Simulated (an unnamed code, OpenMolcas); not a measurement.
## Worked example: vertical ionisation energy of C3H4F2 (SMILES C/C(F)=C\F)

C3H4F2 has 9 atoms, charge 0, and is taken as a singlet. SMILES: `C/C(F)=C\F`. The shape is that of a PBE0-D4/def2-TZVP optimisation.

Both states at this one shape; open shells run unrestricted unless said. 1 Eh = 27.2114 eV.

```tsv
level	program	singlet C3H4F2 (Eh)	doublet [C3H4F2]+ (Eh)	HOMO of the first (eV)
M06-L/6-31G* (spherical functions)	OpenMolcas	-316.321972	-315.981835	-5.68
r2SCAN0/6-31G* (spherical functions)	unnamed code	-316.169752	-315.825644	-6.98
wB97M-V/6-31G* (spherical functions)	unnamed code	-316.256938	-315.914588	-8.99
```

Task: Work out the vertical ionisation energy at each level.

Result: 
1. M06-L/6-31G* (spherical functions): -315.981835 − (-316.321972) = 0.340137 Eh = 9.26 eV; −ε(HOMO) = 5.68 eV.
2. r2SCAN0/6-31G* (spherical functions): -315.825644 − (-316.169752) = 0.344108 Eh = 9.36 eV; −ε(HOMO) = 6.98 eV.
3. wB97M-V/6-31G* (spherical functions): -315.914588 − (-316.256938) = 0.342350 Eh = 9.32 eV; −ε(HOMO) = 8.99 eV.

No measured value is set beside it here; the levels span 9.26 to 9.36 eV. In semi-local functionals −ε(HOMO) lies far under the ionisation energy, a result of self-interaction.

Wall-clock times with 9 atoms in the input: unnamed code (4 runs), 13 to 98 s each. They ran on one thread of Arm Neoverse V2. The hosts were shared, and the unnamed code was a development build.
